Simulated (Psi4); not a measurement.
# C2H5P (SMILES C=CP) at B2PLYP/aug-cc-pVDZ (density fitting for correlation)

Wanted: the energy of C2H5P. 

The calculation is run with Psi4 1.11.

### Step 1. The molecule

The species is C2H5P (8 atoms), typed as a singlet with charge 0. SMILES: `C=CP`. The shape comes from GFN2-xTB, which is rough for such elements, and wasn't checked as a minimum.

Bond lengths: C1–C2 1.323 Å, C2–P3 1.817 Å, C1–H4 1.079 Å, C1–H5 1.078 Å, C2–H6 1.084 Å, P3–H7 1.394 Å, P3–H8 1.395 Å. Angles: C1–C2–P3 125.2°, C1–C2–H6 120.7°, P3–C2–H6 113.9°, C2–C1–H4 121.8°, C2–C1–H5 121.9°, C2–P3–H7 96.1°, C2–P3–H8 95.1°, H4–C1–H5 116.3°, H7–P3–H8 92.8°.

### Step 2. A single-point energy at B2PLYP/aug-cc-pVDZ (density fitting for correlation)

Input file run.py:

```python
import psi4

psi4.set_memory(1600000000)
psi4.set_num_threads(1)
psi4.core.set_output_file('c2h5p.out', False)

mol = psi4.geometry("""
0 1
C     -0.456890     0.776760    -0.845320
C     -0.293950     0.341550     0.393630
P      1.087320    -0.688610     0.969980
H      0.217390     0.496990    -1.639420
H     -1.271000     1.429250    -1.117350
H     -0.965880     0.656190     1.183590
H      1.393300    -1.236320    -0.274390
H      0.289710    -1.775810     1.329280
symmetry c1
no_reorient
no_com
""")

psi4.set_options({
    'basis': 'aug-cc-pVDZ',
    'puream': True,
    'e_convergence': 1e-09,
    'd_convergence': 1e-08,
    'scf_type': 'pk',
    'dft_radial_points': 99,
    'dft_spherical_points': 590,
    'num_frozen_docc': 7,
})

e = psi4.energy("b2plyp")
print(f'b2plyp energy: {e:.10f} Eh')
for k, v in sorted(psi4.core.scalar_variables().items()):
    print(f'{k:45s} {v:18.10f}')
```

Started as:

```console
$ python run.py
```

c2h5p.out:

```text
=> Loading Basis Set <=

    Name: AUG-CC-PVDZ
    Role: ORBITAL
    Keyword: BASIS

         ---------------------------------------------------------
                                   SCF
                              RKS Reference
                        1 Threads,   1525 MiB Core
         ---------------------------------------------------------

  ==> Geometry <==

    Molecular point group: c1
    Full point group: C1

    Geometry (in Angstrom), charge = 0, multiplicity = 1:

[... 142 lines left out ...]
                        Total Energy        Delta E     RMS |[F,P]|
[... 5 lines left out ...]
   @RKS iter   4:  -420.17609112243014   -1.04869e-03   1.52800e-04 DIIS/ADIIS
[... 4 lines left out ...]
   @RKS iter   9:  -420.17631859879248   -7.99866e-09   1.65299e-07 DIIS
[... 35 lines left out ...]
  @RKS Final Energy:  -420.17631859924705
[... 7 lines left out ...]
    Empirical Dispersion Energy =           0.0000000000000000
[... 18 lines left out ...]
 Dipole Z            :        -21.6025503           21.3940997           -0.2084506
[... 43 lines left out ...]
	 Correlation Energy        =      -0.5093422097993486 [Eh]
[... 9 lines left out ...]
	 SCS Total Energy          =    -420.6869153826082197 [Eh]
[... 2 lines left out ...]
    B2PLYP Energy Summary
    ---------------------
    DFT Reference Energy                  =  -420.1763185992470540
    Scaled MP2 Correlation                =    -0.1375223966458241
    @Final double-hybrid DFT total energy =  -420.3138409958928605

	total time  =          0 seconds =       0.00 minutes
```

On the terminal:

```text
b2plyp energy: -420.3138409959 Eh
B2PLYP DOUBLE-HYBRID CORRECTION ENERGY             -0.1375223966
B2PLYP TOTAL ENERGY                              -420.3138409959
CURRENT ENERGY                                   -420.3138409959
CURRENT REFERENCE ENERGY                         -420.1763185992
DD SOLVATION ENERGY                                 0.0000000000
DFT FUNCTIONAL TOTAL ENERGY                      -420.1763185992
DFT TOTAL ENERGY                                 -420.3138409959
DFT VV10 ENERGY                                     0.0000000000
DFT XC ENERGY                                     -17.1643642994
DOUBLE-HYBRID CORRECTION ENERGY                    -0.1375223966
GRID ELECTRONS ALPHA                               15.9999985541
GRID ELECTRONS BETA                                15.9999985541
GRID ELECTRONS TOTAL                               31.9999971083
NUCLEAR REPULSION ENERGY                           96.9476076978
ONE-ELECTRON ENERGY                              -769.3560058571
PCM POLARIZATION ENERGY                             0.0000000000
PE ENERGY                                           0.0000000000
SCF ITERATION ENERGY                             -420.1763185992
SCF ITERATIONS                                     11.0000000000
SCF TOTAL ENERGY                                 -420.1763185992
TWO-ELECTRON ENERGY                               269.3964438595
XC GRID RADIAL POINTS                              99.0000000000
XC GRID SPHERICAL POINTS                          590.0000000000
XC GRID TOTAL POINTS                           447887.0000000000
```

It took 22 s on 1 thread of Intel Xeon 6975P-C (Granite Rapids), shared host; peak memory 0.8 GiB.

### Step 3. Summary of results

Level: B2PLYP/aug-cc-pVDZ (density fitting for correlation), 7 core orbitals frozen.

| quantity | value |
| --- | --- |
| total energy | -420.31384 Eh |
| HOMO energy (SCF part's orbitals) | -7.84 eV |
| LUMO energy (SCF part's orbitals) | 0.33 eV |
| HOMO–LUMO gap (SCF part's orbitals) | 8.17 eV |
